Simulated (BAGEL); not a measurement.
# C2HFO2 (SMILES O=C1OC1F) at HF/3-21G (density fitting with qzvpp-jkfit)

Aim: the vertical singlet–triplet gap of C2HFO2 at HF/3-21G (density fitting with qzvpp-jkfit), from 2 runs. 

The results are computed with BAGEL 1.2.2.

### Step 1. The molecule

The species is C2HFO2 (6 atoms), meant as a singlet with charge 0. SMILES: `O=C1OC1F`. The coordinates come from a PBE0-D4/def2-TZVP relaxation.

Bond lengths: O1–C2 1.178 Å, C2–O3 1.338 Å, C2–C4 1.443 Å, O3–C4 1.463 Å, C4–F5 1.331 Å, C4–H6 1.086 Å. Angles: O1–C2–O3 138.9°, O1–C2–C4 157.7°, O3–C2–C4 63.4°, C2–O3–C4 61.8°, C2–C4–O3 54.8°, C2–C4–F5 120.5°, O3–C4–F5 114.3°, C2–C4–H6 125.4°, O3–C4–H6 114.7°, F5–C4–H6 112.2°.

### Step 2. The energy at HF/3-21G (density fitting with qzvpp-jkfit)

input.json reads:

```json
{ "bagel" : [

{
  "title" : "molecule",
  "basis" : "3-21g",
  "df_basis" : "qzvpp-jkfit",
  "angstrom" : true,
  "geometry" : [
    { "atom" : "O", "xyz" : [   -0.635200,   -1.919200,    0.071700 ] },
    { "atom" : "C", "xyz" : [   -0.117100,   -0.862400,    0.028300 ] },
    { "atom" : "O", "xyz" : [    1.094400,   -0.341000,   -0.198800 ] },
    { "atom" : "C", "xyz" : [   -0.014300,    0.576300,    0.067400 ] },
    { "atom" : "F", "xyz" : [   -0.384000,    1.307800,   -0.981200 ] },
    { "atom" : "H", "xyz" : [    0.098400,    1.174500,    0.966500 ] }
  ]
},
{ "title" : "hf", "charge" : 0 },
{ "title" : "print", "file" : "orbitals.molden", "orbitals" : true }

]}
```

The run is started by

```bash
$ BAGEL_NUM_THREADS=1 BAGEL input.json > input.out
```

Standard output:

```text
* using 1 threads per process

  ===============================================================
  ===============================================================

  *** Geometry ***

  { "atom" : "O", "xyz" : [     -1.200354,     -3.626762,      0.135493 ] },
  { "atom" : "C", "xyz" : [     -0.221287,     -1.629700,      0.053479 ] },
  { "atom" : "O", "xyz" : [      2.068116,     -0.644397,     -0.375678 ] },
  { "atom" : "C", "xyz" : [     -0.027023,      1.089049,      0.127368 ] },
  { "atom" : "F", "xyz" : [     -0.725655,      2.471384,     -1.854199 ] },
  { "atom" : "H", "xyz" : [      0.185949,      2.219483,      1.826420 ] },

  Number of auxiliary basis functions:      399

  Since a DF basis is specified, we compute 2- and 3-index integrals:
    o Being stored without compression. Storage requirement is 0.007 GB

  Number of basis functions:       47
  Number of electrons      :       38

    * METHOD: MOLECULE                             0.09

  *** RHF ***

  === Nuclear Repulsion ===
   166.0514333335

      * DIIS with orbital gradients will be used.

  === RHF iteration (3-21g) ===
      0       -323.36250757          0.03584363           0.02
      1       -323.47613976          0.02807028           0.02
      2       -323.58365483          0.00259819           0.02
      3       -323.58551864          0.00173084           0.02
      4       -323.58616121          0.00045206           0.02
      5       -323.58631958          0.00023492           0.02
      6       -323.58634021          0.00011300           0.02
      7       -323.58634769          0.00001514           0.02
      8       -323.58634779          0.00000474           0.02
      9       -323.58634780          0.00000135           0.02
     10       -323.58634780          0.00000072           0.02
     11       -323.58634780          0.00000031           0.02
     12       -323.58634780          0.00000015           0.02
     13       -323.58634780          0.00000007           0.02
     14       -323.58634780          0.00000002           0.02
     15       -323.58634780          0.00000001           0.02
    * SCF iteration converged.

    * Permanent dipole moment:
           (    0.184600,    -0.900388,    -0.717130) a.u.

    * METHOD: HF                                   0.34

    * METHOD: PRINT                                0.00

  ===============================================================
```

It took 0.6 s on 1 thread of Arm Neoverse V2, shared host; peak memory 0.081 GiB.

### Step 3. The triplet, same level

job.json reads:

```json
{ "bagel" : [

{
  "title" : "molecule",
  "basis" : "3-21g",
  "df_basis" : "qzvpp-jkfit",
  "angstrom" : true,
  "geometry" : [
    { "atom" : "O", "xyz" : [      -0.635200,      -1.919200,       0.071700 ] },
    { "atom" : "C", "xyz" : [      -0.117100,      -0.862400,       0.028300 ] },
    { "atom" : "O", "xyz" : [       1.094400,      -0.341000,      -0.198800 ] },
    { "atom" : "C", "xyz" : [      -0.014300,       0.576300,       0.067400 ] },
    { "atom" : "F", "xyz" : [      -0.384000,       1.307800,      -0.981200 ] },
    { "atom" : "H", "xyz" : [       0.098400,       1.174500,       0.966500 ] }
  ]
},

{ "title" : "uhf", "nopen" : 2 },

{ "title" : "print", "file" : "orbitals.molden", "orbitals" : true }

]}
```

The run is started by

```bash
$ BAGEL_NUM_THREADS=1 BAGEL job.json > job.out
```

Standard output:

```text
* using 1 threads per process

  ===============================================================
  ===============================================================

  *** Geometry ***

  { "atom" : "O", "xyz" : [     -1.200354,     -3.626762,      0.135493 ] },
  { "atom" : "C", "xyz" : [     -0.221287,     -1.629700,      0.053479 ] },
  { "atom" : "O", "xyz" : [      2.068116,     -0.644397,     -0.375678 ] },
  { "atom" : "C", "xyz" : [     -0.027023,      1.089049,      0.127368 ] },
  { "atom" : "F", "xyz" : [     -0.725655,      2.471384,     -1.854199 ] },
  { "atom" : "H", "xyz" : [      0.185949,      2.219483,      1.826420 ] },

  Number of auxiliary basis functions:      399

  Since a DF basis is specified, we compute 2- and 3-index integrals:
    o Being stored without compression. Storage requirement is 0.007 GB

  Number of basis functions:       47
  Number of electrons      :       38

    * METHOD: MOLECULE                             0.09

  *** Open-shell HF ***

  === Nuclear Repulsion ===
   166.0514333335

      * DIIS with orbital gradients will be used.

  === UHF iteration (3-21g) ===
      0       -323.14592515          0.06687555           0.03
      1       -323.27824808          0.05411790           0.03
      2       -323.34575393          0.03812709           0.03
      3       -323.41005479          0.00496173           0.03
      4       -323.41731351          0.00380558           0.03
      5       -323.42556131          0.00285257           0.03
      6       -323.43132181          0.00138905           0.03
      7       -323.43235170          0.00070559           0.03
      8       -323.43271859          0.00050400           0.03
      9       -323.43285435          0.00032630           0.03
     10       -323.43290189          0.00017003           0.03
     11       -323.43293342          0.00011516           0.03
     12       -323.43294061          0.00009506           0.03
     13       -323.43294824          0.00007834           0.03
     14       -323.43295207          0.00006723           0.03
     15       -323.43295771          0.00005291           0.03
     16       -323.43296198          0.00003778           0.03
     17       -323.43296410          0.00002714           0.03
     18       -323.43296515          0.00001794           0.03
     19       -323.43296563          0.00001175           0.03
     20       -323.43296580          0.00000761           0.03
     21       -323.43296587          0.00000441           0.03
     22       -323.43296588          0.00000313           0.03
     23       -323.43296588          0.00000277           0.03
     24       -323.43296589          0.00000231           0.03
     25       -323.43296590          0.00000165           0.03
     26       -323.43296590          0.00000127           0.03
     27       -323.43296590          0.00000101           0.03
     28       -323.43296590          0.00000058           0.03
     29       -323.43296590          0.00000035           0.03
     30       -323.43296590          0.00000022           0.03
     31       -323.43296590          0.00000012           0.03
     32       -323.43296590          0.00000009           0.03
     33       -323.43296590          0.00000007           0.03
     34       -323.43296590          0.00000005           0.03
     35       -323.43296590          0.00000004           0.03
     36       -323.43296590          0.00000003           0.04
     37       -323.43296590          0.00000002           0.03
     38       -323.43296590          0.00000002           0.03
     39       -323.43296590          0.00000001           0.03
    * SCF iteration converged.

    * S^2 (UHF) is 2.0204

    * Permanent dipole moment:
           (    0.352911,    -0.429356,    -0.729769) a.u.

    * METHOD: UHF                                  1.43

    * METHOD: PRINT                                0.00

  ===============================================================
```

Wall time 1.7 s (1 thread of Arm Neoverse V2, shared host); peak memory 0.081 GiB.

### Step 4. What came out

Level: HF/3-21G (density fitting with qzvpp-jkfit).

| quantity | value |
| --- | --- |
| singlet: total energy | -323.58635 Eh |
| singlet: dipole moment | 2.96 D |
| singlet: HOMO energy | -12.34 eV |
| singlet: LUMO energy | 3.71 eV |
| singlet: HOMO–LUMO gap | 16.05 eV |
| triplet: total energy | -323.43297 Eh |
| triplet: dipole moment | 2.33 D |
| triplet: ⟨S²⟩ | 2.020 |
| vertical energy of the triplet above the singlet | 4.174 eV |

What this shows: At this shape the triplet lies 4.17 eV (96 kcal/mol) above the singlet.
